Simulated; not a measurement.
C5H8O can be A, `C=C1OC1(C)C`, or B, `C=CC1(C)CO1`.

Gas-phase electronic energies from the program, PBE0-D4/def2-TZVP geometries. CBS: MP2 limit from def2 TZ/QZ plus the TZ coupled-cluster correction, frozen cores. DFT in def2-TZVPP. B3LYP here is the variant with VWN-RPA as its local correlation; programs differ in this. One conformer a species, not always the lowest.

Q: Which is lower in electronic energy at CCSD(T)/CBS, and by how much? (An estimate is asked.)

A: Computed: A, by 0.2 kcal/mol. So small a gap doesn't settle the order.

Q: Give E(B) − E(A) in kcal/mol with HF/def2-TZVPP, MP2/def2-TZVPP, r2SCAN-D4, B3LYP-D4, CCSD/def2-TZVPP, ωB97M-V, B3LYP. (Best estimate.)

A: Computed: HF/def2-TZVPP -0.7, MP2/def2-TZVPP 0.9, r2SCAN-D4 3.8, B3LYP-D4 2.5, CCSD/def2-TZVPP -0.1, ωB97M-V 1.6, B3LYP 2.8. The order is the other way round with HF/def2-TZVPP.

Largest T1 diagnostic: 0.012.

In def2-TZVPP, CCSD(T) changes the Hartree–Fock value by +1.0 kcal/mol (the triples alone add +0.4 kcal/mol) and MP2 changes it by +1.6 kcal/mol. From PBE to PBE0 (25 % exact exchange), in def2-TZVPP and without D4, E(B) − E(A) moves by −1.4 kcal/mol.

Wall-clock times of runs on species here (14 atoms): PBE0-D4/def2-TZVPP single point (2 runs), 3 to 4.1 s each; CCSD(T)/def2-TZVPP single point (2 runs), 7.9 to 21 min each. They ran on 4 threads of Arm Neoverse V1 or Intel Xeon Platinum 8375C. The hosts were shared, and the program was a development build.
